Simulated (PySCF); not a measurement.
# PN at other levels of theory, part 2 of 4

PySCF 2.14.0; each run moves one setting of the base script, with the edits that it forces. Earlier steps stand in the parts before.

## 3. Geometry optimisation

Edit 1 changes step after the SCF: frequency → optimize.

Input file input.py:

```python
from pyscf import gto, scf
from pyscf.geomopt.geometric_solver import optimize

mol = gto.M(
    atom='P 0 0 0; N 0 0 1.78',
    basis='6-31+g*',
    charge=0,
    spin=0,
    verbose=4,
)
mf = scf.RHF(mol)
mf.kernel()
mol_eq = optimize(mf, maxsteps=30)
print('optimised geometry (angstrom)')
print(mol_eq.tostring('raw'))
print('orbital energies (hartree):', mf.mo_energy[..., max(0, mol.nelec[1]-3):mol.nelec[0]+3].round(4))
```

Command:

```sh
$ OMP_NUM_THREADS=1 python input.py
```

The program printed:

```text
[lines on the frontier levels of each cycle are left out]
PySCF version 2.14.0

[INPUT] verbose = 4
[INPUT] num. atoms = 2
[INPUT] num. electrons = 22
[INPUT] charge = 0
[INPUT] spin (= nelec alpha-beta = 2S) = 0
[INPUT] symmetry False subgroup None
[INPUT] Mole.unit = angstrom
[INPUT] Symbol           X                Y                Z      unit          X                Y                Z       unit  Magmom
[INPUT]  1 P      0.000000000000   0.000000000000   0.000000000000 AA    0.000000000000   0.000000000000   0.000000000000 Bohr   0.0
[INPUT]  2 N      0.000000000000   0.000000000000   1.780000000000 AA    0.000000000000   0.000000000000   3.363712501726 Bohr   0.0

nuclear repulsion = 31.2155096329214
number of shells = 18
number of NR pGTOs = 86
number of NR cGTOs = 40
basis = 6-31+g*
ecp = {}

******** <class 'pyscf.scf.hf.RHF'> ********
method = RHF
initial guess = minao
damping factor = 0
level_shift factor = 0
DIIS = <class 'pyscf.scf.diis.CDIIS'>
diis_start_cycle = 1
diis_space = 8
diis_damp = 0
SCF conv_tol = 1e-09
SCF conv_tol_grad = None
SCF max_cycles = 50
direct_scf = True
direct_scf_tol = 1e-13
Set gradient conv threshold to 3.16228e-05
Initial guess from minao.
init E= -394.572159617766
cycle= 1 E= -395.000039324625  delta_E= -0.428  |g|= 0.249  |ddm|= 1.59
cycle= 2 E= -394.996739743223  delta_E= 0.0033  |g|= 0.324  |ddm|= 0.544
cycle= 3 E= -395.024274123072  delta_E= -0.0275  |g|= 0.0703  |ddm|= 0.288
cycle= 4 E= -395.026035873596  delta_E= -0.00176  |g|= 0.0186  |ddm|= 0.0663
cycle= 5 E= -395.026348848851  delta_E= -0.000313  |g|= 0.00816  |ddm|= 0.0449
cycle= 6 E= -395.026427293546  delta_E= -7.84e-05  |g|= 0.00424  |ddm|= 0.0279
cycle= 7 E= -395.026443049227  delta_E= -1.58e-05  |g|= 0.00034  |ddm|= 0.0172
cycle= 8 E= -395.026443141965  delta_E= -9.27e-08  |g|= 3.82e-05  |ddm|= 0.00123
cycle= 9 E= -395.026443142636  delta_E= -6.71e-10  |g|= 4.67e-06  |ddm|= 7.48e-05
Extra cycle  E= -395.026443142649  delta_E= -1.3e-11  |g|= 2.67e-06  |ddm|= 9.18e-06
converged SCF energy = -395.026443142649
Create scanner for <class 'pyscf.grad.rhf.Gradients'>
Create scanner for <class 'pyscf.scf.hf.RHF'>
input.py

Current date and time:

#|     Arguments passed to driver run_optimizer():      |#
logIni                    <dir>
maxiter                   30
----------------------------------------------------------
Custom engine selected.
Bonds will be generated from interatomic distances less than 1.20 times sum of covalent radii
6 internal coordinates being used (instead of 6 Cartesians)
Internal coordinate system (atoms numbered from 1):
Distance 1-2
Translation-X 1-2
Translation-Y 1-2
Translation-Z 1-2
Rotation-A 1-2
Rotation-B 1-2
Rotation-C 1-2
> ===== Optimization Info: ====
> Job type: Energy minimization
> Maximum number of optimization cycles: 30
> Initial / maximum trust radius (Angstrom): 0.100 / 0.300
> Convergence Criteria:
> Will converge when all 5 criteria are reached:
>  |Delta-E| < 1.00e-06
>  RMS-Grad  < 3.00e-04
>  Max-Grad  < 4.50e-04
>  RMS-Disp  < 1.20e-03
>  Max-Disp  < 1.80e-03
> === End Optimization Info ===

Geometry optimization cycle 1
Cartesian coordinates (Angstrom)
 Atom        New coordinates             dX        dY        dZ
   P   0.000000   0.000000   0.000000    0.000000  0.000000  0.000000
   N   0.000000   0.000000   1.780000    0.000000  0.000000  0.000000

WARN: Mole.unit (angstrom) is changed to Bohr

New geometry
   1 P      0.000000000000   0.000000000000   0.000000000000 AA    0.000000000000   0.000000000000   0.000000000000 Bohr
   2 N      0.000000000000   0.000000000000   1.780000000000 AA    0.000000000000   0.000000000000   3.363712501726 Bohr

******** <class 'pyscf.scf.hf.RHF_Scanner'> ********
method = RHF_Scanner
initial guess = minao
damping factor = 0
level_shift factor = 0
DIIS = <class 'pyscf.scf.diis.CDIIS'>
diis_start_cycle = 1
diis_space = 8
diis_damp = 0
SCF conv_tol = 1e-09
SCF conv_tol_grad = None
SCF max_cycles = 50
direct_scf = True
direct_scf_tol = 1e-13
Set gradient conv threshold to 3.16228e-05
init E= -395.026443142649
cycle= 1 E= -395.026443142649  delta_E= 5.12e-13  |g|= 4.06e-06  |ddm|= 5.21e-06
Extra cycle  E= -395.026443142639  delta_E= 9.04e-12  |g|= 6.99e-06  |ddm|= 7.96e-06
converged SCF energy = -395.026443142639

******** <class 'pyscf.grad.rhf.Gradients_Scanner'> for <class 'pyscf.scf.hf.RHF_Scanner'> ********
unit = Eh/Bohr
--------------- RHF_Scanner gradients ---------------
         x                y                z
0 P     0.0000000000     0.0000000000    -0.2478932873
1 N    -0.0000000000    -0.0000000000     0.2478932873
----------------------------------------------
cycle 1: E = -395.026443143  dE = -395.026  norm(grad) = 0.350574
Step    0 : Gradient = 2.479e-01/2.479e-01 (rms/max) Energy = -395.0264431426
Hessian Eigenvalues: 5.00000e-02 5.00000e-02 5.00000e-02 ... 5.00000e-02 5.00000e-02 2.77577e-01

Geometry optimization cycle 2
Cartesian coordinates (Angstrom)
 Atom        New coordinates             dX        dY        dZ
   P  -0.000000  -0.000000   0.100000   -0.000000 -0.000000  0.100000
   N   0.000000   0.000000   1.680000    0.000000  0.000000 -0.100000
New geometry
   1 P     -0.000000000000  -0.000000000000   0.100000000003 AA   -0.000000000000  -0.000000000000   0.188972612463 Bohr
   2 N      0.000000000000   0.000000000000   1.679999999997 AA    0.000000000000   0.000000000000   3.174739889263 Bohr

******** <class 'pyscf.scf.hf.RHF_Scanner'> ********
method = RHF_Scanner
initial guess = minao
damping factor = 0
level_shift factor = 0
DIIS = <class 'pyscf.scf.diis.CDIIS'>
diis_start_cycle = 1
diis_space = 8
diis_damp = 0
SCF conv_tol = 1e-09
SCF conv_tol_grad = None
SCF max_cycles = 50
direct_scf = True
direct_scf_tol = 1e-13
Set gradient conv threshold to 3.16228e-05
init E= -395.287641151652
cycle= 1 E= -395.103716655332  delta_E= 0.184  |g|= 0.0936  |ddm|= 0.292
cycle= 2 E= -395.106335735463  delta_E= -0.00262  |g|= 0.0546  |ddm|= 0.133
cycle= 3 E= -395.10683392949  delta_E= -0.000498  |g|= 0.0269  |ddm|= 0.0584
cycle= 4 E= -395.107037802545  delta_E= -0.000204  |g|= 0.00618  |ddm|= 0.0264
cycle= 5 E= -395.107049655904  delta_E= -1.19e-05  |g|= 0.000403  |ddm|= 0.00927
cycle= 6 E= -395.107049767042  delta_E= -1.11e-07  |g|= 6.73e-05  |ddm|= 0.00151
cycle= 7 E= -395.107049769743  delta_E= -2.7e-09  |g|= 2.54e-05  |ddm|= 0.000237
cycle= 8 E= -395.107049770216  delta_E= -4.73e-10  |g|= 6.43e-06  |ddm|= 8.49e-05
Extra cycle  E= -395.107049770236  delta_E= -1.98e-11  |g|= 4.36e-06  |ddm|= 1.44e-05
converged SCF energy = -395.107049770236

******** <class 'pyscf.grad.rhf.Gradients_Scanner'> for <class 'pyscf.scf.hf.RHF_Scanner'> ********
unit = Eh/Bohr
--------------- RHF_Scanner gradients ---------------
         x                y                z
0 P    -0.0000000000    -0.0000000000    -0.1563382023
1 N     0.0000000000     0.0000000000     0.1563382023
----------------------------------------------
cycle 2: E = -395.10704977  dE = -0.0806066  norm(grad) = 0.221096
Step    1 : Displace = 1.000e-01/1.000e-01 (rms/max) Trust = 1.000e-01 (=) Grad = 1.563e-01/1.563e-01 (rms/max) E (change) = -395.1070497702 (-8.061e-02) Quality = 1.091
Hessian Eigenvalues: 5.00000e-02 5.00000e-02 5.00000e-02 ... 5.00000e-02 5.00000e-02 2.42244e-01

Geometry optimization cycle 3
Cartesian coordinates (Angstrom)
 Atom        New coordinates             dX        dY        dZ
   P   0.000000   0.000000   0.241421    0.000000  0.000000  0.141421
   N  -0.000000  -0.000000   1.538579   -0.000000 -0.000000 -0.141421
New geometry
   1 P      0.000000000000   0.000000000000   0.241421356245 AA    0.000000000000   0.000000000000   0.456220243924 Bohr
   2 N     -0.000000000000  -0.000000000000   1.538578643755 AA   -0.000000000000  -0.000000000000   2.907492257802 Bohr

******** <class 'pyscf.scf.hf.RHF_Scanner'> ********
method = RHF_Scanner
initial guess = minao
damping factor = 0
level_shift factor = 0
DIIS = <class 'pyscf.scf.diis.CDIIS'>
diis_start_cycle = 1
diis_space = 8
diis_damp = 0
SCF conv_tol = 1e-09
SCF conv_tol_grad = None
SCF max_cycles = 50
direct_scf = True
direct_scf_tol = 1e-13
Set gradient conv threshold to 3.16228e-05
init E= -395.429172265148
cycle= 1 E= -395.067573551795  delta_E= 0.362  |g|= 0.116  |ddm|= 0.453
cycle= 2 E= -395.072187321063  delta_E= -0.00461  |g|= 0.032  |ddm|= 0.176
cycle= 3 E= -395.072417979869  delta_E= -0.000231  |g|= 0.00818  |ddm|= 0.0426
cycle= 4 E= -395.072443815767  delta_E= -2.58e-05  |g|= 0.00657  |ddm|= 0.0142
cycle= 5 E= -395.072454468515  delta_E= -1.07e-05  |g|= 0.000591  |ddm|= 0.00798
cycle= 6 E= -395.072454772628  delta_E= -3.04e-07  |g|= 0.000118  |ddm|= 0.0026
cycle= 7 E= -395.072454782857  delta_E= -1.02e-08  |g|= 2.97e-05  |ddm|= 0.000552
cycle= 8 E= -395.072454783391  delta_E= -5.35e-10  |g|= 4.4e-06  |ddm|= 0.000113
Extra cycle  E= -395.072454783403  delta_E= -1.18e-11  |g|= 1.93e-06  |ddm|= 1.11e-05
converged SCF energy = -395.072454783403

******** <class 'pyscf.grad.rhf.Gradients_Scanner'> for <class 'pyscf.scf.hf.RHF_Scanner'> ********
unit = Eh/Bohr
--------------- RHF_Scanner gradients ---------------
         x                y                z
0 P    -0.0000000000    -0.0000000000     0.4264578180
1 N     0.0000000000     0.0000000000    -0.4264578180
----------------------------------------------
cycle 3: E = -395.072454783  dE = 0.034595  norm(grad) = 0.603102
Step    2 : Displace = 1.414e-01/1.414e-01 (rms/max) Trust = 1.414e-01 (+) Grad = 4.265e-01/4.265e-01 (rms/max) E (change) = -395.0724547834 (+3.459e-02) Quality = -0.707
Hessian Eigenvalues: 5.00000e-02 5.00000e-02 5.00000e-02 ... 5.00000e-02 5.00000e-02 1.09037e+00

Geometry optimization cycle 4
Cartesian coordinates (Angstrom)
 Atom        New coordinates             dX        dY        dZ
   P   0.000000   0.000000   0.170711    0.000000  0.000000 -0.070711
   N  -0.000000  -0.000000   1.609289   -0.000000 -0.000000  0.070711
New geometry
   1 P      0.000000000000   0.000000000000   0.170710678124 AA    0.000000000000   0.000000000000   0.322596428194 Bohr
   2 N     -0.000000000000  -0.000000000000   1.609289321876 AA   -0.000000000000  -0.000000000000   3.041116073533 Bohr

******** <class 'pyscf.scf.hf.RHF_Scanner'> ********
method = RHF_Scanner
initial guess = minao
damping factor = 0
level_shift factor = 0
DIIS = <class 'pyscf.scf.diis.CDIIS'>
diis_start_cycle = 1
diis_space = 8
diis_damp = 0
SCF conv_tol = 1e-09
SCF conv_tol_grad = None
SCF max_cycles = 50
direct_scf = True
direct_scf_tol = 1e-13
Set gradient conv threshold to 3.16228e-05
init E= -395.023138925155
cycle= 1 E= -395.12591045283  delta_E= -0.103  |g|= 0.0598  |ddm|= 0.236
cycle= 2 E= -395.127071732672  delta_E= -0.00116  |g|= 0.0174  |ddm|= 0.0837
cycle= 3 E= -395.127145600257  delta_E= -7.39e-05  |g|= 0.0109  |ddm|= 0.027
cycle= 4 E= -395.127172520493  delta_E= -2.69e-05  |g|= 0.00297  |ddm|= 0.0118
cycle= 5 E= -395.127176413997  delta_E= -3.89e-06  |g|= 0.000353  |ddm|= 0.00442
cycle= 6 E= -395.127176489551  delta_E= -7.56e-08  |g|= 4.26e-05  |ddm|= 0.00126
cycle= 7 E= -395.127176490936  delta_E= -1.38e-09  |g|= 1.44e-05  |ddm|= 0.000184
cycle= 8 E= -395.127176491064  delta_E= -1.29e-10  |g|= 3.61e-06  |ddm|= 4.67e-05
Extra cycle  E= -395.12717649107  delta_E= -5.57e-12  |g|= 2.06e-06  |ddm|= 8.68e-06
converged SCF energy = -395.12717649107

******** <class 'pyscf.grad.rhf.Gradients_Scanner'> for <class 'pyscf.scf.hf.RHF_Scanner'> ********
unit = Eh/Bohr
--------------- RHF_Scanner gradients ---------------
         x                y                z
0 P    -0.0000000000    -0.0000000000     0.0303098943
1 N     0.0000000000     0.0000000000    -0.0303098943
----------------------------------------------
cycle 4: E = -395.127176491  dE = -0.0547217  norm(grad) = 0.0428647
Step    3 : Displace = 7.071e-02/7.071e-02 (rms/max) Trust = 7.071e-02 (-) Grad = 3.031e-02/3.031e-02 (rms/max) E (change) = -395.1271764911 (-5.472e-02) Quality = 0.729
Hessian Eigenvalues: 5.00000e-02 5.00000e-02 5.00000e-02 ... 5.00000e-02 5.00000e-02 1.48233e+00

Geometry optimization cycle 5
Cartesian coordinates (Angstrom)
 Atom        New coordinates             dX        dY        dZ
   P   0.000000   0.000000   0.165300   -0.000000  0.000000 -0.005410
   N  -0.000000  -0.000000   1.614700    0.000000 -0.000000  0.005410
New geometry
   1 P      0.000000000000   0.000000000000   0.165300494069 AA    0.000000000000   0.000000000000   0.312372662047 Bohr
   2 N     -0.000000000000  -0.000000000000   1.614699505931 AA   -0.000000000000  -0.000000000000   3.051339839681 Bohr

******** <class 'pyscf.scf.hf.RHF_Scanner'> ********
method = RHF_Scanner
initial guess = minao
damping factor = 0
level_shift factor = 0
DIIS = <class 'pyscf.scf.diis.CDIIS'>
diis_start_cycle = 1
diis_space = 8
diis_damp = 0
SCF conv_tol = 1e-09
SCF conv_tol_grad = None
SCF max_cycles = 50
direct_scf = True
direct_scf_tol = 1e-13
Set gradient conv threshold to 3.16228e-05
init E= -395.117161410548
cycle= 1 E= -395.127580973972  delta_E= -0.0104  |g|= 0.00484  |ddm|= 0.0179
cycle= 2 E= -395.127589117694  delta_E= -8.14e-06  |g|= 0.00175  |ddm|= 0.00693
cycle= 3 E= -395.12758965102  delta_E= -5.33e-07  |g|= 0.000789  |ddm|= 0.0021
cycle= 4 E= -395.127589823152  delta_E= -1.72e-07  |g|= 0.000376  |ddm|= 0.000914
cycle= 5 E= -395.127589861276  delta_E= -3.81e-08  |g|= 2.52e-05  |ddm|= 0.000503
cycle= 6 E= -395.127589861741  delta_E= -4.65e-10  |g|= 5.57e-06  |ddm|= 0.000106
Extra cycle  E= -395.127589861758  delta_E= -1.73e-11  |g|= 2.75e-06  |ddm|= 1.72e-05
converged SCF energy = -395.127589861758

******** <class 'pyscf.grad.rhf.Gradients_Scanner'> for <class 'pyscf.scf.hf.RHF_Scanner'> ********
unit = Eh/Bohr
--------------- RHF_Scanner gradients ---------------
         x                y                z
0 P    -0.0000000000    -0.0000000000     0.0103146730
1 N     0.0000000000     0.0000000000    -0.0103146730
----------------------------------------------
cycle 5: E = -395.127589862  dE = -0.000413371  norm(grad) = 0.0145872
Step    4 : Displace = 5.410e-03/5.410e-03 (rms/max) Trust = 7.071e-02 (=) Grad = 1.031e-02/1.031e-02 (rms/max) E (change) = -395.1275898618 (-4.134e-04) Quality = 1.334
Hessian Eigenvalues: 5.00000e-02 5.00000e-02 5.00000e-02 ... 5.00000e-02 5.00000e-02 9.77879e-01

Geometry optimization cycle 6
Cartesian coordinates (Angstrom)
 Atom        New coordinates             dX        dY        dZ
   P   0.000000   0.000000   0.162510    0.000000 -0.000000 -0.002791
   N  -0.000000  -0.000000   1.617490   -0.000000  0.000000  0.002791
New geometry
   1 P      0.000000000000   0.000000000000   0.162509613262 AA    0.000000000000   0.000000000000   0.307098661673 Bohr
   2 N     -0.000000000000  -0.000000000000   1.617490386740 AA   -0.000000000000  -0.000000000000   3.056613840056 Bohr

******** <class 'pyscf.scf.hf.RHF_Scanner'> ********
method = RHF_Scanner
initial guess = minao
damping factor = 0
level_shift factor = 0
DIIS = <class 'pyscf.scf.diis.CDIIS'>
diis_start_cycle = 1
diis_space = 8
diis_damp = 0
SCF conv_tol = 1e-09
SCF conv_tol_grad = None
SCF max_cycles = 50
direct_scf = True
direct_scf_tol = 1e-13
Set gradient conv threshold to 3.16228e-05
init E= -395.122241075016
cycle= 1 E= -395.127643933898  delta_E= -0.0054  |g|= 0.00252  |ddm|= 0.00922
cycle= 2 E= -395.127646122395  delta_E= -2.19e-06  |g|= 0.000954  |ddm|= 0.00361
cycle= 3 E= -395.127646277246  delta_E= -1.55e-07  |g|= 0.000442  |ddm|= 0.00113
cycle= 4 E= -395.127646331542  delta_E= -5.43e-08  |g|= 0.000192  |ddm|= 0.000498
cycle= 5 E= -395.12764634162  delta_E= -1.01e-08  |g|= 1.31e-05  |ddm|= 0.000263
cycle= 6 E= -395.127646341745  delta_E= -1.25e-10  |g|= 2.94e-06  |ddm|= 5.51e-05
Extra cycle  E= -395.12764634175  delta_E= -4.77e-12  |g|= 1.47e-06  |ddm|= 9.03e-06
converged SCF energy = -395.12764634175

******** <class 'pyscf.grad.rhf.Gradients_Scanner'> for <class 'pyscf.scf.hf.RHF_Scanner'> ********
unit = Eh/Bohr
--------------- RHF_Scanner gradients ---------------
         x                y                z
0 P     0.0000000000    -0.0000000000     0.0004436675
1 N    -0.0000000000     0.0000000000    -0.0004436675
----------------------------------------------
cycle 6: E = -395.127646342  dE = -5.648e-05  norm(grad) = 0.000627441
Step    5 : Displace = 2.791e-03/2.791e-03 (rms/max) Trust = 1.000e-01 (+) Grad = 4.437e-04/4.437e-04 (rms/max) E (change) = -395.1276463418 (-5.648e-05) Quality = 1.038
Hessian Eigenvalues: 5.00000e-02 5.00000e-02 5.00000e-02 ... 5.00000e-02 5.00000e-02 9.35818e-01

Geometry optimization cycle 7
Cartesian coordinates (Angstrom)
 Atom        New coordinates             dX        dY        dZ
   P   0.000000   0.000000   0.162384   -0.000000  0.000000 -0.000125
   N  -0.000000  -0.000000   1.617616    0.000000 -0.000000  0.000125
New geometry
   1 P      0.000000000000   0.000000000000   0.162384172852 AA    0.000000000000   0.000000000000   0.306861613655 Bohr
   2 N     -0.000000000000  -0.000000000000   1.617615827150 AA   -0.000000000000  -0.000000000000   3.056850888075 Bohr

******** <class 'pyscf.scf.hf.RHF_Scanner'> ********
method = RHF_Scanner
initial guess = minao
damping factor = 0
level_shift factor = 0
DIIS = <class 'pyscf.scf.diis.CDIIS'>
diis_start_cycle = 1
diis_space = 8
diis_damp = 0
SCF conv_tol = 1e-09
SCF conv_tol_grad = None
SCF max_cycles = 50
direct_scf = True
direct_scf_tol = 1e-13
Set gradient conv threshold to 3.16228e-05
init E= -395.127402399692
cycle= 1 E= -395.12764644367  delta_E= -0.000244  |g|= 0.000113  |ddm|= 0.000414
cycle= 2 E= -395.127646448109  delta_E= -4.44e-09  |g|= 4.27e-05  |ddm|= 0.000162
cycle= 3 E= -395.12764644842  delta_E= -3.11e-10  |g|= 1.97e-05  |ddm|= 5.08e-05
Extra cycle  E= -395.127646448419  delta_E= 1.02e-12  |g|= 2.33e-05  |ddm|= 3.34e-05
converged SCF energy = -395.127646448419

******** <class 'pyscf.grad.rhf.Gradients_Scanner'> for <class 'pyscf.scf.hf.RHF_Scanner'> ********
unit = Eh/Bohr
--------------- RHF_Scanner gradients ---------------
         x                y                z
0 P     0.0000000000     0.0000000000     0.0000056974
1 N    -0.0000000000    -0.0000000000    -0.0000056974
----------------------------------------------
cycle 7: E = -395.127646448  dE = -1.06669e-07  norm(grad) = 8.05734e-06
Step    6 : Displace = 1.254e-04/1.254e-04 (rms/max) Trust = 1.414e-01 (+) Grad = 5.697e-06/5.697e-06 (rms/max) E (change) = -395.1276464484 (-1.067e-07) Quality = 1.014
Hessian Eigenvalues: 5.00000e-02 5.00000e-02 5.00000e-02 ... 5.00000e-02 5.00000e-02 9.35818e-01
Converged! =D

    #| If this code has benefited your research, please support us by citing: |#
    #| Wang, L.-P.; Song, C.C. (2016) "Geometry optimization made simple with |#
    #| translation and rotation coordinates", J. Chem, Phys. 144, 214108.     |#
    #|                                     |#
optimised geometry (angstrom)
P           0.00000000        0.00000000        0.16238417
N          -0.00000000       -0.00000000        1.61761583
orbital energies (hartree): [-0.4779 -0.398  -0.398  -0.0096 -0.0096  0.0608]
```

Wall time 4.8 s (1 thread of Arm Neoverse V1, shared host); peak memory 0.14 GiB.

This run: at the starting geometry E(SCF) = -395.026443 Eh (no change), 9 cycles, optimised bond 1.455 Å in 7 steps; the optimisation lowers the energy by 2.754 eV.

Along the way: (the energy doesn't fall at every step)

```
step  energy from step 1 (hartree)
   1                      0.000000
   2                     -0.080607
   3                     -0.046012
   4                     -0.100733
   5                     -0.101147
   6                     -0.101203
   7                     -0.101203
```

The bond:

```
 bond  before (Å)  after (Å)  change (Å)
P1–N2       1.780      1.455      -0.325
```

[end of part 2 of 4]
